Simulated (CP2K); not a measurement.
# C2H3O+ (SMILES CC#[O+]) at Pade/SZV-MOLOPT-SR-GTH (core potential)

Aim: the energy change on altering one bond length of C2H3O+ at Pade/SZV-MOLOPT-SR-GTH (core potential), from 2 runs. 

The results are computed with CP2K 2026.2.

2 further runs of the same task are left out: 1 that didn't finish, 1 set aside as unsound or not needed.

**1. Starting point**

C2H3O+: 6 atoms, total charge +1, spin state singlet. As SMILES, `CC#[O+]`. The shape is that of a PBE0-D4/def2-TZVP optimisation.

Bond lengths: C1–C2 1.418 Å, C2–O3 1.111 Å, C1–H4 1.098 Å, C1–H5 1.098 Å, C1–H6 1.098 Å. Angles: C1–C2–O3 180.0°, C2–C1–H4 108.3°, C2–C1–H5 108.3°, C2–C1–H6 108.3°, H4–C1–H5 110.6°, H4–C1–H6 110.6°, H5–C1–H6 110.6°.

**2. A single-point energy at Pade/SZV-MOLOPT-SR-GTH (core potential)**

File run.inp:

```
&GLOBAL
 PROJECT_NAME run
 RUN_TYPE ENERGY
 PRINT_LEVEL MEDIUM
&END GLOBAL

&FORCE_EVAL
 METHOD Quickstep
 &DFT
  BASIS_SET_FILE_NAME BASIS_MOLOPT
  POTENTIAL_FILE_NAME GTH_POTENTIALS
  CHARGE 1
  MULTIPLICITY 1
  &QS
   METHOD GPW
   EPS_DEFAULT 1.0E-10
  &END QS
  # real-space grids
  &MGRID
   CUTOFF 400
   REL_CUTOFF 50
   NGRIDS 4
  &END MGRID
  # isolated system
  &POISSON
   PERIODIC NONE
   POISSON_SOLVER MULTIPOLE
  &END POISSON
  # self-consistent field
  &SCF
   SCF_GUESS ATOMIC
   EPS_SCF 1.0E-06
   MAX_SCF 80
   ADDED_MOS 10
   &DIAGONALIZATION
    ALGORITHM STANDARD
   &END DIAGONALIZATION
   &MIXING
    METHOD PULAY_MIXING
    ALPHA 0.4
    NBUFFER 4
   &END MIXING
  &END SCF
  &XC
   &XC_FUNCTIONAL PADE
   &END XC_FUNCTIONAL
  &END XC
  # extra output
  &PRINT
   &MOMENTS
    PERIODIC F
    REFERENCE COM
    MAX_MOMENT 1
   &END MOMENTS
   &MO ON
    ENERGIES T
    OCCUPATION_NUMBERS T
    NDIGITS 6
    &EACH
     QS_SCF 0
    &END EACH
    ADD_LAST NUMERIC
   &END MO
   &HIRSHFELD OFF
   &END HIRSHFELD
  &END PRINT
 &END DFT
 # atoms, cell and kinds
 &SUBSYS
  &CELL
   ABC [angstrom] 9.7 9.6 9.1
   PERIODIC NONE
  &END CELL
  &COORD
   C     -0.321600     0.308400    -0.192600
   C      0.617700    -0.592600     0.370000
   O      1.353900    -1.298000     0.810700
   H     -0.073700     0.447100    -1.253200
   H     -1.324100    -0.126000    -0.083500
   H     -0.252100     1.261200     0.348500
  &END COORD
  &TOPOLOGY
   &CENTER_COORDINATES
   &END CENTER_COORDINATES
  &END TOPOLOGY
  &KIND C
   BASIS_SET SZV-MOLOPT-SR-GTH-q4
   POTENTIAL GTH-PADE-q4
  &END KIND
  &KIND O
   BASIS_SET SZV-MOLOPT-SR-GTH-q6
   POTENTIAL GTH-PADE-q6
  &END KIND
  &KIND H
   BASIS_SET SZV-MOLOPT-SR-GTH-q1
   POTENTIAL GTH-PADE-q1
  &END KIND
 &END SUBSYS
&END FORCE_EVAL
```

Launch:

```console
OMP_NUM_THREADS=1 cp2k.psmp run.inp > run.out
```

Log:

```text
CP2K| version string:                                       CP2K version 2026.2
 CP2K| Input file name                                                   run.inp

 GLOBAL| Basis set file name                                        BASIS_MOLOPT
 GLOBAL| Potential file name                                      GTH_POTENTIALS
 GLOBAL| Coordinate file name                                      __STD_INPUT__
 GLOBAL| Method name                                                        CP2K
 GLOBAL| Project name                                                        run
 GLOBAL| Run type                                                         ENERGY
 GLOBAL| FFT library                                                       FFTW3
 GLOBAL| Diagonalization library                                       ScaLAPACK
 GLOBAL| Global print level                                               MEDIUM
 GLOBAL| Total number of message passing processes                             1
 GLOBAL| Number of threads for this process                                    1
 GLOBAL| CPU model name                                                  UNKNOWN

 CELL| Volume [angstrom^3]:                                           847.392000
 CELL| Vector a [angstrom]:       9.700     0.000     0.000   |a| =     9.700000
 CELL| Vector b [angstrom]:       0.000     9.600     0.000   |b| =     9.600000
 CELL| Vector c [angstrom]:       0.000     0.000     9.100   |c| =     9.100000
 CELL| Angle (b,c), alpha [degree]:                                    90.000000
 CELL| Angle (a,c), beta  [degree]:                                    90.000000
 CELL| Angle (a,b), gamma [degree]:                                    90.000000
 CELL| Numerically orthorhombic:                                             YES
 CELL| Periodicity                                                          NONE

 GENERATE|  Preliminary Number of Bonds generated:                             0
 GENERATE|  Achieved consistency in connectivity generation.

 PW_GRID| Information for grid number                                          1
 PW_GRID| Cutoff [a.u.]                                                     33.8
 PW_GRID| spherical cutoff:                                                   NO
 PW_GRID|   Bounds   1              0      49                Points:          50
 PW_GRID|   Bounds   2              0      49                Points:          50
 PW_GRID|   Bounds   3              0      49                Points:          50
 PW_GRID| Volume element (a.u.^3)  0.4575E-01     Volume (a.u.^3)      5718.4847
 PW_GRID| Grid span                                                    HALFSPACE

 *** WARNING in qs_environment.F:2210 :: More added MOs requested than     ***
 *** available. The full set of unoccupied MOs will be used. Use           ***
 *** 'ADDED_MOS -1' to always use all available MOs and to get rid of this ***
 *** warning.                                                              ***

 DFT| Spin restricted Kohn-Sham (RKS) calculation                            RKS
 DFT| Multiplicity                                                             1
 DFT| Number of spin states                                                    1
 DFT| Charge                                                                   1
 DFT| Self-interaction correction (SIC)                                       NO
 DFT| Cutoffs: density                                              1.000000E-10
 DFT|          gradient                                             1.000000E-10
 DFT|          tau                                                  1.000000E-10
 DFT|          cutoff_smoothing_range                               0.000000E+00
 DFT| XC density smoothing                                                  NONE
 DFT| XC derivatives                                                          PW

 FUNCTIONAL| PADE:

 QS| Method:                                                                 GPW
 QS| Density plane wave grid type                        NON-SPHERICAL FULLSPACE
 QS| Number of grid levels:                                                    4
 QS| Density cutoff [a.u.]:                                                200.0
 QS| Multi grid cutoff [a.u.]: 1) grid level                               200.0
 QS|                           2) grid level                                66.7
 QS|                           3) grid level                                22.2
 QS|                           4) grid level                                 7.4
 QS| Grid level progression factor:                                          3.0
 QS| Relative density cutoff [a.u.]:                                        25.0
 QS| Interaction thresholds: eps_pgf_orb:                                1.0E-05
 QS|                         eps_filter_matrix:                          0.0E+00
 QS|                         eps_core_charge:                            1.0E-12
 QS|                         eps_rho_gspace:                             1.0E-10
 QS|                         eps_rho_rspace:                             1.0E-10
 QS|                         eps_gvg_rspace:                             1.0E-05
 QS|                         eps_ppl:                                    1.0E-02
 QS|                         eps_ppnl:                                   1.0E-07

 ATOMIC KIND INFORMATION

  1. Atomic kind: C                                     Number of atoms:       2

     Orbital Basis Set                                      SZV-MOLOPT-SR-GTH-q4

[... 133 lines left out ...]
  Step     Update method      Time    Convergence         Total energy    Change
[... 1 line left out ...]
  Decoupling Energy:                                               0.0886414710
[... 1 line left out ...]
  Decoupling Energy:                                               0.0890613654
[... 1 line left out ...]
  Decoupling Energy:                                               0.0892890344
[... 1 line left out ...]
  Decoupling Energy:                                               0.0895345175
[... 1 line left out ...]
  Decoupling Energy:                                               0.0895487417
[... 1 line left out ...]
  Decoupling Energy:                                               0.0895907592
[... 1 line left out ...]
  Decoupling Energy:                                               0.0896236898
[... 1 line left out ...]
  Decoupling Energy:                                               0.0896386004
[... 1 line left out ...]
  Decoupling Energy:                                               0.0896609583
[... 1 line left out ...]
  Decoupling Energy:                                               0.0896601553
[... 1 line left out ...]
  Decoupling Energy:                                               0.0896650207
[... 1 line left out ...]
  Decoupling Energy:                                               0.0896647189
[... 1 line left out ...]
  Decoupling Energy:                                               0.0896646502
[... 1 line left out ...]
  Decoupling Energy:                                               0.0896646504
[... 1 line left out ...]
  Decoupling Energy:                                               0.0896646361
[... 2 lines left out ...]
  *** SCF run converged in    15 steps ***

  Electronic density on regular grids:        -15.9999999998        0.0000000002
  Core density on regular grids:               16.9999999989       -0.0000000011
  Total charge density on r-space grids:        0.9999999991
  Total charge density g-space grids:           0.9999999991

  Overlap energy of the core charge distribution:               0.00001234676103
  Self energy of the core charge distribution:                -71.12136149949642
  Core Hamiltonian energy:                                     19.84980759321297
  Hartree energy:                                              29.94482516803759
  Exchange-correlation energy:                                 -7.28022100521366

  Total energy:                                               -28.60693739669847

 MO| EIGENVALUES AND OCCUPATION NUMBERS
 MO|
 MO|  Index      Eigenvalue [a.u.]        Eigenvalue [eV]             Occupation
 MO|      1              -1.520074             -41.363304               2.000000
 MO|      2              -1.074144             -29.228932               2.000000
 MO|      3              -0.824941             -22.447773               2.000000
[... 11 lines of this table left out ...]
 MO|     15               0.447804              12.185364               0.000000
 MO| Sum:                                                              16.000000
 MO| E(Fermi):           -0.702770 a.u.        -19.123354 eV
 MO| Band gap:            0.267074 a.u.          7.267442 eV

 !-----------------------------------------------------------------------------!
                     Mulliken Population Analysis

 #  Atom  Element  Kind  Atomic population                           Net charge
       1     C        1          4.355053                             -0.355053
       2     C        1          3.346503                              0.653497
       3     O        2          6.153937                             -0.153937
       4     H        3          0.714849                              0.285151
       5     H        3          0.714811                              0.285189
       6     H        3          0.714846                              0.285154
 # Total charge                             16.000000                  1.000000

 !-----------------------------------------------------------------------------!

 ELECTRIC/MAGNETIC MOMENTS
  Reference Point [Bohr]             10.17111422      8.11390452      9.63560341
  Charges
    Electronic=    -16.00000000    Core=    17.00000000    Total=     1.00000000
  Dipoles are based on the traditional operator.
  Dipole moment [Debye]
    X= -0.2878155E+01 Y=  0.2759785E+01 Z= -0.1725639E+01  Total=      4.3448842

 ENERGY| Total FORCE_EVAL ( QS ) energy [hartree]            -28.606937396698470

 MEMORY| Estimated peak process memory [MiB]                                 965

 -------------------------------------------------------------------------------
 ----                             MULTIGRID INFO                            ----
 -------------------------------------------------------------------------------
 count for grid        1:           1750          cutoff [a.u.]          200.00
 count for grid        2:            767          cutoff [a.u.]           66.67
 count for grid        3:            433          cutoff [a.u.]           22.22
 count for grid        4:            128          cutoff [a.u.]            7.41
 total gridlevel count  :           3078

 -------------------------------------------------------------------------------
 -                                                                             -
 -                                T I M I N G                                  -
 -                                                                             -
 -------------------------------------------------------------------------------
 SUBROUTINE                       CALLS  ASD         SELF TIME        TOTAL TIME
                                MAXIMUM       AVERAGE  MAXIMUM  AVERAGE  MAXIMUM
 CP2K                                 1  1.0    0.063    0.063    7.456    7.456
 qs_energies                          1  2.0    0.000    0.000    6.950    6.950
 scf_env_do_scf                       1  3.0    0.000    0.000    6.467    6.467
 scf_env_do_scf_inner_loop           15  4.0    0.001    0.001    6.467    6.467
 fft_wrap_pw1pw2                    170  9.0    0.003    0.003    4.377    4.377
 fft_wrap_pw1pw2_200                 77  9.4    0.050    0.050    4.073    4.073
 qs_ks_update_qs_env                 15  5.0    0.000    0.000    3.307    3.307
 rebuild_ks_matrix                   15  6.0    0.000    0.000    3.306    3.306
 qs_ks_build_kohn_sham_matrix        15  7.0    0.002    0.002    3.306    3.306
 fft3d_s                            171 10.9    2.422    2.422    2.430    2.430
 qs_rho_update_rho_low               16  5.0    0.000    0.000    2.318    2.318
 calculate_rho_elec                  16  6.0    0.088    0.088    2.318    2.318
 density_rs2pw                       16  7.0    0.001    0.001    2.060    2.060
 sum_up_and_integrate                15  8.0    0.000    0.000    1.538    1.538
 integrate_v_rspace                  15  9.0    0.001    0.001    1.510    1.510
 -------------------------------------------------------------------------------

 -------------------------------------------------------------------------------
```

Run time: 7.8 s. Hardware: 1 thread of Arm Neoverse V1, shared host; peak memory 0.94 GiB.

(Part 1 of 2 ends here.)
